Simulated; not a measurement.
in.yaml

```yaml
crystal:
  periodic: [false, false, false]
  atoms:
    - {symbol: P, position_ang: [0.000000, 0.000000, 0.000000]}
    - {symbol: As, position_ang: [0.000000, 0.000000, 2.696000]}
basis:
  gaussian: {orbitals: cc-pVDZ}
magnetization: {spin_polarized: false}
correlation: {method: ccsdtq, electrons: outside_noble_gas}
```

```sh
$ dft run in.yaml --threads 1 --pin off --events-out ev --progress --plain --max-ram 2393MiB
```

Output:

```
847 factors; integrals over basis functions are off by at most 1.2e-7 eV
mean field evaluation 1: about -70061.7416 eV, gradient 8.0e0 eV
mean field evaluation 2: about -70061.8111 eV, gradient 8.2e0 eV
mean field evaluation 4: about -70062.1385 eV, gradient 1.4e0 eV
mean field evaluation 8: about -70062.1538 eV, gradient 9.8e-2 eV
mean field evaluation 16: about -70062.5692 eV, gradient 1.6e0 eV
mean field evaluation 32: about -70062.1535 eV, gradient 2.3e-1 eV
mean field evaluation 64: about -70062.6684 eV, gradient 7.2e-5 eV
mean field evaluation 96: about -70056.3179 eV, gradient 2.8e-4 eV
mean field evaluation 128: about -70062.5279 eV, gradient 1.4e0 eV
mean field evaluation 160: about -70061.3821 eV, gradient 2.0e-3 eV
...
mean field -70062.66840388 eV, -2574.7555736603 hartree, gradient 3.3e-6 eV, S^2 0.000000; 9 other end points of the search recorded, 0 dependent functions left out; unrestricted orbitals would lower it
...
determinant -70062.66840388 eV, -2574.7555736603 hartree, with singles and doubles -70070.76349309 eV, -2575.0530627017 hartree
determinant -70062.15424392 eV, -2574.7366786303 hartree, with singles and doubles -70070.33904642 eV, -2575.0374645742 hartree
determinant -70061.38213431 eV, -2574.7083041255 hartree, with singles and doubles -70067.00215775 eV, -2574.9148361774 hartree
determinant -70058.67785202 eV, -2574.6089235842 hartree, with singles and doubles -70065.16009789 eV, -2574.8471417261 hartree
determinant -70056.31790466 eV, -2574.5221971184 hartree, with singles and doubles -70063.01551005 eV, -2574.7683295769 hartree
determinant -70062.66840388 eV, -2574.7555736603 hartree, with singles and doubles -70070.51852596 eV, -2575.0440603257 hartree
determinant -70062.15424392 eV, -2574.7366786303 hartree, with singles and doubles -70070.36927616 eV, -2575.0385754968 hartree
unrestricted determinant -70066.24637682 eV, -2574.8870617407 hartree, S^2 2.2296
19 core orbitals not correlated: weight in the atoms' cores, before any rotation towards them, 1.000 or more for the frozen orbitals, at most 0.000 for the correlated occupied ones
reference -70062.15424392 eV, -2574.7366786303 hartree; 5, 5 occupied and 21, 21 virtual orbitals, 847 factors
second order -9.05624019 eV of doubles, -0.00000000 eV of singles
...
cycle  23  -9.36312695 eV  change   -1.1e-4 eV  update   5.3e-5
cycle  24  -9.36305633 eV  change    7.1e-5 eV  update   2.8e-5
cycle  25  -9.36295511 eV  change    1.0e-4 eV  update   1.6e-5
cycle  26  -9.36297716 eV  change   -2.2e-5 eV  update   7.2e-6
cycle  27  -9.36295724 eV  change    2.0e-5 eV  update   3.5e-6
cycle  28  -9.36295651 eV  change    7.3e-7 eV  update   1.7e-6
cycle  29  -9.36295195 eV  change    4.6e-6 eV  update   1.2e-6
cycle  30  -9.36295000 eV  change    1.9e-6 eV  update   4.0e-7
cycle  31  -9.36294964 eV  change    3.7e-7 eV  update   1.6e-7
cycle  32  -9.36294975 eV  change   -1.2e-7 eV  update   1.2e-7
WARN: these amplitudes may be one of several solutions (largest doubles amplitude 0.43, level shift 1.90 eV)
Total energy: -70071.51719367 eV, -2575.0807606872 hartree
```

The determinant lies 0.51 eV above the lowest one of its kind in the log. The T1 diagnostic is 0.028.

Ran on 1 thread of AMD EPYC 7B13, shared host: 94 s wall, 0.57 GiB peak host memory.
